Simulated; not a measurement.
**Al–PH–B, triplet: the ladder up to UCCSDT(Q)**

Geometry: that of the Al–PH–B, singlet, kept fixed. The singlet lies 1.2 eV lower here.

```yaml
atoms:
  - { symbol: Al, position_ang: [0.0000, -0.0953, 1.7498] }
  - { symbol: P, position_ang: [0.0000, 0.1896, -0.6432] }
  - { symbol: B, position_ang: [0.0000, -0.4517, -2.4352] }
  - { symbol: H, position_ang: [0.0000, 1.5713, -0.9570] }
```

Basis cc-pVDZ. Correlated methods freeze the noble-gas cores, which leaves 12 electrons in 44 orbitals. Prefix R: restricted or restricted open-shell reference; prefix U: unrestricted. Active spaces: frontier = (10e, 10o) about the gap.

Full CI isn't at hand for all of this; UCCSDT(Q) serves as the reference, and is uncertain by about the last step of the cluster series. The frozen core follows each run's orbitals, which can shift R against U totals by a few meV.

For open shells CISD is restricted-active-space CI with the open shells as a complete middle space.

```
UHF ⟨S²⟩                          : 2.090
T1 diagnostic (RCCSD)             : 0.0373
largest doubles amplitude (RCCSD) : 0.074
T1 diagnostic (UCCSD)             : 0.0374
```

| level | E − E(UCCSDT(Q)) (kcal/mol) | share of correlation (%) | wall time |
| --- | --- | --- | --- |
| RHF | 161.95 | 0.00 | – |
| UHF | 159.94 | 1.24 | – |
| RMP2 | 34.59 | 78.64 | – |
| UMP2 | 34.56 | 78.66 | – |
| CISD | 25.62 | 84.18 | 17 s |
| RCCSD | 8.75 | 94.60 | – |
| UCCSD | 8.71 | 94.62 | – |
| RCCSD(T) | 1.90 | 98.83 | 82 s |
| UCCSD(T) | 1.89 | 98.83 | 66 s |
| BCCD(T) | 1.82 | 98.88 | 48 s |
| RCCSDT | 0.64 | 99.61 | – |
| UCCSDT | 0.63 | 99.61 | – |
| RCCSDT(Q) | 0.06 | 99.96 | 3.1 min |

The correlation energy at UCCSDT(Q), counted from RHF, is -7.023 eV. That run took 3 min on 1 thread of Intel Xeon, shared host.

Run but not shown, since their state or frozen core can't be matched to the reference's or they repeat it: CASSCF (frontier space), NEVPT2 (frontier space).

Times hold each run's SCF and search for its determinant on a shared host, so for small cases they say little of a method's own cost; they ran on 1 thread of Intel Xeon.
